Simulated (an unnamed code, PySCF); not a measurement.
The scaffold formyl-X carries different groups X. Isolated molecules, 0 K electronic values unless said otherwise. One relaxed conformer stands for each flexible species; it need not be the lowest. Strings in code marks are SMILES.

Quantity: vertical ionisation energy (energy after one electron is removed minus that of the parent at the parent's geometry), in eV.

Level 1: frozen-core MP2/cc-pVTZ // B3LYP-D3(BJ)/def2-TZVP (unnamed code)
Level 2: PBE/6-31G* // B3LYP-D3(BJ)/def2-TZVP (PySCF)
Level 3: minus the HOMO energy of HF/3-21G // B3LYP-D3(BJ)/def2-TZVP (PySCF)
Level 4: minus the HOMO energy of HF/STO-3G // B3LYP-D3(BJ)/def2-TZVP (PySCF)

| species | level 1 | level 2 | level 3 | level 4 |
|---|---|---|---|---|
| `O=C[SiH3]` | 10.09 | 9.24 | 10.55 | 7.95 |
| `CC=O` | 10.62 | 9.80 | 11.27 | 9.15 |
| `[C-]#[N+]C=O` | 12.58 | 10.92 | 13.11 | 10.67 |
| `C=O` | 11.23 | 10.57 | 11.70 | 9.59 |
| `CCC=O` (C–C–C–O torsion 124°) | 10.43 | 9.45 | 11.07 | 8.99 |
| `NC=O` | 10.60 | 9.96 | 10.94 | 8.40 |
| `O=CS` (O–C–S–H torsion 0°) | 10.93 | 10.16 | 10.98 | 7.78 |
| `O=[CH][GeH3]` | 9.91 | 9.11 | 10.26 | 7.80 |
| `O=CO` (O–C–O–H torsion 0°) | 11.78 | 11.08 | 12.54 | 9.83 |
